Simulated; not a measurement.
Z-matrix (Å, degrees):
```
C
C 1 1.486
H 1 1.095 2 111.1
H 1 1.095 2 111.1 3 118.3
H 1 1.092 2 111.5 3 -120.9
C 2 1.335 1 125.1 3 120.9
H 2 1.089 1 116.6 3 -59.1
C 6 1.447 2 124.0 1 180.0
H 6 1.089 2 119.3 1 -0.0
C 8 1.333 6 124.4 2 -180.0
H 8 1.088 6 116.3 2 0.0
H 10 1.085 8 121.3 6 -0.0
H 10 1.083 8 121.6 6 180.0
```

The species carries charge 0 and has multiplicity 1.

List the r2SCAN/def2-TZVPP orbital energies in eV. (Best estimate.)

The calculation gave: Occupied: -273.20, -273.14, -273.01, -273.01, -272.80, -21.24, -19.81, -17.76, -14.89, -14.17, -12.04, -11.35, -10.54, -10.26, -9.54, -9.02, -8.47, -8.07, -5.64. Lowest empty: -1.37, 1.07, 1.85, 1.86, 2.48, 3.16, 3.41, 3.43.
